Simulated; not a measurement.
**One elementary step**

Start structure (CH3N2, doublet), relaxed at PBE0-D4/def2-TZVP:

```
atom    x (Å)    y (Å)    z (Å)
  H1   0.6507  -1.1666  -0.4440
  N2   0.1125  -0.6234   0.2153
  C3  -0.5243   1.0214  -0.7561
  N4  -0.2126   2.1211  -0.5265
  H5   0.6761  -0.2377   0.9597
  H6  -0.7026  -1.1149   0.5517
```

The step: NH₃ + CN → HCN ([CH][N]) + NH₂; bonds formed: H1–C3; bonds broken: H1–N2. Program: an electronic-structure code. Basis: def2-TZVPP and def2-QZVPP. Cores are frozen in the correlated methods; orbitals are unrestricted. Extrapolation: Hartree–Fock as exp(−7.88 √X), correlation as X^−2.97. Energies below are by CCSD(T) at an estimated basis limit (MP2 extrapolated from triple and quadruple zeta, plus CCSD(T) − MP2 in triple zeta).

Problem. What are the electronic barrier and the energy of the step, from the start structure to the end structure? (An estimate is asked for; the value comes from the calculation.)

Solution. Computed: Barrier 0.466 eV; step energy -0.481 eV (downhill); reverse barrier, their difference, 0.947 eV. Barrier and step energy count from the start structure, the reverse barrier from the end structure.

The saddle point: One imaginary mode of 721i cm⁻¹.
```json
{"pair": "H1–C3", "start (Å)": "2.50", "saddle (Å)": "1.51", "end (Å)": "1.08"}
{"pair": "H1–N2", "start (Å)": "1.01", "saddle (Å)": "1.11", "end (Å)": "2.10"}
```

Zero-point energy (harmonic, PBE0-D4): ZPE is 1.164 eV at the start and 1.023 eV at the saddle, so the barrier goes from 0.466 to 0.325 eV.

T1 diagnostic: at most 0.041. ⟨S²⟩ of the unrestricted Hartree–Fock references: 0.76 to 0.94 (a pure state has 0.75). The unrestricted reference is spin-contaminated, which hurts MP2 most.

Labels in which every atom is bracketed show which atoms are joined, not bond orders.

For scale, one of the runs: CCSD(T)/def2-TZVPP, 135 basis functions, launched by `dft run in.yaml --threads 2 --pin off --events-out ev --progress --plain --max-ram 4352MiB`. Hardware: 2 CPU threads of an Arm Neoverse N1, shared host. Wall time 78 s; peak host memory 1.7 GiB.
